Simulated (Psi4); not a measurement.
# SiHF (SMILES F[SiH]) at HF/6-31G(d) (spherical functions, sweep point 3)

What is the vertical ionisation energy of SiHF at HF/6-31G* (spherical functions, sweep point 3)? 

Program for the calculation: Psi4 1.11.

## (1) The system as given

SiHF has 3 atoms, charge 0, and is taken as a singlet. As SMILES, `F[SiH]`. The coordinates come from a PBE0-D4/def2-TZVP relaxation.

Bond lengths: F1–Si2 1.612 Å, Si2–H3 1.541 Å. Angles: F1–Si2–H3 96.3°.

## (2) A single-point energy at HF/6-31G(d) (spherical functions, sweep point 3)

job.in reads:

```
memory 1600 MB

molecule molecule1 {
  F     -1.090200     0.024400    -0.602300
  Si     0.186800     0.629400     0.173800
  H      0.892400    -0.718600     0.415300
  symmetry c1
}

set {
  basis 6-31G*
  puream true
  scf_type pk
}

e_tot, wfn = energy('scf', return_wfn=True)
```

The run is started by

```bash
$ psi4 -n 1 job.in job.out
```

job.out:

```text
[...]
  Running in c1 symmetry.
[...]
  Nuclear repulsion =   48.194575348987868
[...]
  Multiplicity = 1
[...]
  Nalpha       = 12
  Nbeta        = 12
[...]
    Number of basis functions: 34
[...]
   @RHF iter   1:  -388.89854594344087   -7.49062e-01   8.32746e-03 DIIS/ADIIS
[...]
   @RHF iter   7:  -388.92936557433700   -2.74905e-08   7.74723e-07 DIIS
[...]
    Orbital Energies [Eh]
    ---------------------
    Doubly Occupied:
       1A    -68.826851     2A    -26.281741     3A     -6.179262
       4A     -4.282044     5A     -4.281349     6A     -4.278807
       7A     -1.576701     8A     -0.748563     9A     -0.662444
      10A     -0.645570    11A     -0.560218    12A     -0.347946
[...]
  @RHF Final Energy:  -388.92936557433700
   => Energetics <=
    Nuclear Repulsion Energy =             48.1945753489878683
    One-Electron Energy =                -636.9048776274587453
    Two-Electron Energy =                 199.7809367041338078
    Total Energy =                       -388.9293655743370550
[...]
 Multipole Moments:
 ------------------------------------------------------------------------------------
     Multipole            Electronic (a.u.)      Nuclear  (a.u.)        Total (a.u.)
 ------------------------------------------------------------------------------------
 L = 1.  Multiply by 2.5417464519 to convert [e a0] to [Debye]
 Dipole X            :         -1.6573465            2.1060013            0.4486548
 Dipole Y            :          0.7717557           -0.6919729            0.0797827
 Dipole Z            :         -0.0000000            0.0000000           -0.0000000
 Magnitude           :                                                    0.4556934
[...]
```

It took 1.5 s on 1 thread of Intel Xeon at 2.60GHz (Ice Lake), shared host; peak memory 0.19 GiB.

## (3) The doublet cation

input.dat reads:

```
memory 1600 MB

molecule mol {
  1 2
  F     -1.090200     0.024400    -0.602300
  Si     0.186800     0.629400     0.173800
  H      0.892400    -0.718600     0.415300
  units angstrom
  symmetry c1
}

set {
  basis 6-31G*
  reference uhf
  puream true
  scf_type pk
  maxiter 100
}

energy_value = energy('hf')
print_variables()
```

The run is started by

```bash
$ psi4 input.dat output.dat -n 1
```

output.dat:

```text
[...]
  Running in c1 symmetry.
[...]
  Nuclear repulsion =   48.194575348987868
[...]
  Multiplicity = 2
[...]
  Nalpha       = 12
  Nbeta        = 11
[...]
    Number of basis functions: 34
[...]
   @UHF iter   1:  -388.54037462479329   -3.90891e-01   9.68523e-03 DIIS/ADIIS
[...]
   @UHF iter  10:  -388.60829214948120   -1.16808e-08   8.11519e-07 DIIS
[...]
   @S^2 Observed:                7.739433871E-01
[...]
    Orbital Energies [Eh]
    ---------------------
    Alpha Occupied:
       1A    -69.190235     2A    -26.559239     3A     -6.537112
       4A     -4.643422     5A     -4.638627     6A     -4.635342
       7A     -1.845327     8A     -1.034340     9A     -0.936916
      10A     -0.905798    11A     -0.873141    12A     -0.721428
    Alpha Virtual:
      13A     -0.252312    14A     -0.138874    15A     -0.039908
      16A      0.045023    17A      0.098019    18A      0.126751
      19A      0.227006    20A      0.445995    21A      0.487108
      22A      0.503159    23A      0.543231    24A      0.761493
      25A      0.973732    26A      1.344797    27A      1.352827
[...]
  @UHF Final Energy:  -388.60829214948120
   => Energetics <=
    Nuclear Repulsion Energy =             48.1945753489878683
    One-Electron Energy =                -629.4689507041199477
    Two-Electron Energy =                 192.6660832056508923
    Total Energy =                       -388.6082921494811444
  UHF NO Occupations:
  HONO-2 :   10  A 1.9996002
  HONO-1 :   11  A 1.9884486
  HONO-0 :   12  A 1.0000000
  LUNO+0 :   13  A 0.0115514
  LUNO+1 :   14  A 0.0003998
[...]
 Multipole Moments:
 ------------------------------------------------------------------------------------
     Multipole            Electronic (a.u.)      Nuclear  (a.u.)        Total (a.u.)
 ------------------------------------------------------------------------------------
 L = 1.  Multiply by 2.5417464519 to convert [e a0] to [Debye]
 Dipole X            :         -0.3280079            2.1060013            1.7779935
 Dipole Y            :          1.3925809           -0.6919729            0.7006080
 Dipole Z            :         -0.0000000            0.0000000           -0.0000000
 Magnitude           :                                                    1.9110500
[...]
```

Run time: 1.5 s. Hardware: 1 thread of Intel Xeon at 2.60GHz (Ice Lake), shared host; peak memory 0.19 GiB.

## (4) Outcome

At HF/6-31G* (spherical functions, sweep point 3):

| quantity | value |
| --- | --- |
| singlet SiHF: total energy | -388.92937 Eh |
| singlet SiHF: dipole moment | 1.16 D |
| singlet SiHF: HOMO energy | -9.47 eV |
| singlet SiHF: LUMO energy | 0.69 eV |
| singlet SiHF: HOMO–LUMO gap | 10.16 eV |
| doublet cation: total energy | -388.60829 Eh |
| doublet cation: HOMO energy (highest over α and β) | -19.63 eV |
| doublet cation: LUMO energy (lowest over α and β) | -8.07 eV |
| doublet cation: ⟨S²⟩ | 0.774 |
| vertical ionisation energy (to the doublet cation) | 8.737 eV |

Removing an electron at fixed nuclei costs 8.74 eV (201 kcal/mol). The negative HOMO energy of the first species, 9.47 eV, lies 0.73 eV above that difference.
